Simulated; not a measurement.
For antifluorite Na2Se, PBEsol (plane waves, PAW) gives:

| Item | Value |
|---|---|
| equilibrium lattice constant a | 6.772 Å |
| bulk modulus B0 | 25.2 GPa |
| cohesive energy | 2.82 eV/atom |

Task: What does Hartree–Fock (plane waves, PAW) give for the same quantities?

Result: 
- lattice constant a: 6.940 Å (grows by 2.5 %)
- bulk modulus: 23.6 GPa (decreases by 6.3 %)
- cohesive energy: 1.96 eV/atom (shrinks by 0.86 eV/atom)

Changes are worked out from the printed values.

Unless a cell is named, each level is at its own relaxed cell (PBEsol 25.88, Hartree–Fock 27.85 Å³/atom).

The program's density-functional and Hartree–Fock values are scalar-relativistic unless marked +SOC, with PAW data made under PBE.
